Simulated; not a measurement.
# Abstraction of H: C3H8O + HO2 → C3H7O + H2O2

Gas-phase species: C3H8O (methoxyethane) `CCOC`, singlet; HO2 (hydroperoxy) `[O]O`, doublet; C3H7O `[CH2]COC`, doublet; H2O2 (hydrogen peroxide) `OO`, singlet. A radical takes H: the energy is the difference in strength between the C–H bond broken and the O–H bond made.

Shapes, held fixed at every level: PBE0-D4/def2-TZVP. Flexible molecules stand in one conformer, not always the lowest. Programs: an electronic-structure code. The zero-point and thermal change to 298 K, harmonic and unscaled (PBE0-D4/def2-TZVP), is -5.7 kJ/mol.

| level | kind | ΔH(298 K) (kJ/mol) | less CCSD(T)/CBS estimate |
| --- | --- | --- | --- |
| MP2/def2-SVP | perturbation theory | +67.1 | +5.9 |
| MP2/def2-TZVPP | perturbation theory | +47.6 | -13.6 |
| r2SCAN-D4/def2-TZVPP | meta-GGA | +68.3 | +7.1 |
| BHLYP-D4/def2-TZVPP | global hybrid | +75.5 | +14.3 |
| wB97M-V/def2-TZVPP | range-separated hybrid | +73.4 | +12.2 |
| wB97X-V/def2-TZVPP | range-separated hybrid | +82.4 | +21.2 |
| CCSD(T)/def2-SVP | coupled cluster or CI | +83.8 | +22.6 |
| CCSD(T)/CBS estimate | coupled cluster or CI | +61.2 | 0.0 |

The highest level, CCSD(T)/CBS estimate, gives ΔH(298 K) = +61.2 kJ/mol; the levels span +47.6 to +83.8. The column of differences is taken from that level and isn't an error. No measured value is set beside it here. Open shells run unrestricted. The CBS estimate extrapolates MP2 from def2-TZVPP and def2-QZVPP and adds CCSD(T) − MP2 in the triple-zeta set, cores frozen.

Time and hardware: 32 timed runs behind this (inputs of 3 to 12 atoms) needed 0.2 s to 6.3 min of wall time each (median 8.8 s), on 2 threads of AMD EPYC 7R13 (where recorded), plus one NVIDIA H100 GPU for 2 of the runs. Of these: BHLYP-D4/def2-TZVPP single point (4 runs), 0.5 to 13 s each on 2 threads; PBE0-D4/def2-TZVP vibrational analysis (4 runs), 4 s to 6.3 min each on 2 threads. This isn't a like-for-like benchmark. Some hosts and some GPUs were shared, and the program was a development build.
